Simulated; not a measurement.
Input file:

```yaml
crystal:
  periodic: [false, false, false]
  atoms:
    - {symbol: Si, position_ang: [0.000000, -0.560103, 1.373751]}
    - {symbol: Si, position_ang: [0.000000, 1.120206, 0.000000]}
    - {symbol: Si, position_ang: [0.000000, -0.560103, -1.373751]}
basis:
  gaussian: {orbitals: cc-pVDZ}
total_charge: 1
magnetization: {spin_polarized: true, initial_magnetization: 1}
hamiltonian: {xc: {name: PBE0}}
output: {forces: true, orbitals: {seedname: orbitals}}
```

```sh
$ dft run in.yaml --threads 1 --pin off --events-out ev --progress --plain --max-ram 4096MiB --backend cpu
```

Output:

```
555 factors; integrals over basis functions are off by at most 9.0e-4 eV
mean field evaluation 1: about -23608.7221 eV, gradient 1.7e1 eV
mean field evaluation 2: about -23607.9687 eV, gradient 1.9e1 eV
mean field evaluation 4: about -23611.2463 eV, gradient 7.7e-1 eV
mean field evaluation 8: about -23611.3725 eV, gradient 1.4e-1 eV
mean field evaluation 16: about -23611.3801 eV, gradient 7.5e-3 eV
mean field evaluation 32: about -23610.9747 eV, gradient 2.4e0 eV
mean field -23611.38005707 eV, -867.7022127289 hartree, gradient 1.1e-5 eV, S^2 0.892742; 5 other end points of the search recorded, 0 dependent functions left out
the calculation of the forces begins
reference -23611.38007792 eV, -867.7022134954 hartree; 21, 20 occupied and 33, 34 virtual orbitals, 555 factors
Total energy: -23611.38007792 eV, -867.7022134954 hartree
Atom 0 at     0.000000    -0.560103     1.373751 Å, force     0.000000    -0.602389    -0.075943 eV/Å
Atom 1 at     0.000000     1.120206     0.000000 Å, force    -0.000000     1.204778     0.000000 eV/Å
Atom 2 at     0.000000    -0.560103    -1.373751 Å, force     0.000000    -0.602389     0.075943 eV/Å
Dipole moment:    -0.000000    -0.107800     0.000000 e Å
```

Forces (eV/Å):
```
Si   0.000 -0.602 -0.076
Si   0.000  1.205  0.000
Si   0.000 -0.602  0.076
```

Ran on 1 thread of AMD EPYC 7R13, shared host: 4.4 s wall, 0.16 GiB peak host memory.
